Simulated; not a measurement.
Si2, SMILES `[Si]=[Si]` (lower triplet) (charge 0, multiplicity 3). This triplet lies 0.49 eV below the relaxed singlet at the level composite: frozen-core CCSD(T) with HF/cc-pV5Z and the correlation energy extrapolated as X^-3 from cc-pVQZ and cc-pV5Z, plus CCSDT(Q) minus CCSD(T) in cc-pVTZ.

Cartesian coordinates (Å):
SMILES: [Si]=[Si]
```xyz
2

Si     1.1342     0.0000     0.0000
Si    -1.1342     0.0000     0.0000
```
Charge 0, spin multiplicity 3.

Frozen-core energies in cc-pVTZ from the program at a geometry from B3LYP-D3(BJ)/def2-TZVP; the HF reference has <S^2> = 2.02 and the T1 diagnostic is 0.019.

```
level     energy (Ha)  difference from CCSDT(Q) (mHa)
--------  -----------  ------------------------------
HF         -577.77766                          203.11
MP2        -577.93545                           45.31
CCSD       -577.96667                           14.10
CCSD(T)    -577.97800                            2.77
CCSDT      -577.97989                            0.88
CCSDT(Q)   -577.98077                            0.00
```
